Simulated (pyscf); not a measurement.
Single points on ωB97X-D3(BJ)/def2-SVP structures (PySCF, gas phase).

Estimate by transition-state theory the rate constant of `[OH][Si]([Cl])([Cl])[Cl]` + `[F]` [doublet] → `[O][Si]([Cl])([Cl])[Cl]` [doublet] + `[FH]` (doublet surface; H–O broken, F–H formed) at 298 K, with ωB97M-D3(BJ)/def2-TZVP energies (ideal gas, 1 atm, RRHO with modes under 100 cm⁻¹ raised to 100, one conformer, R ln 2 for chiral ones without a mode under 150 cm⁻¹; no tunnelling).

The electronic barrier is 10.8 kcal/mol and the thermal terms add +6.1, so ΔG‡ = 16.9 kcal/mol. With k_BT/h = 6.21e+12 s⁻¹ and RT = 0.592 kcal/mol, and a volume of 4.06e-20 cm³ per molecule at 1 atm, k = 1.0e-19 cm³ molecule⁻¹ s⁻¹. Wigner's tunnelling factor for 1431i cm⁻¹ would be 2.99, likely too low at so high a frequency. A shift of 1 kcal/mol in the barrier changes k by a factor 5.4. On the reactant side the descent ends in a bound adduct, 8.6 kcal/mol under the separated species and 20.2 kcal/mol under the saddle at ωB97X-D3(BJ)/def2-TZVP. This saddle turned up in a search for another step; its sides and bond changes are read from the two ends of the descent. One saddle was located; it need not be the lowest between these sides. The angle at the transferred H is 162°. Left out: orbital degeneracy and the spin-orbit lowering of F.
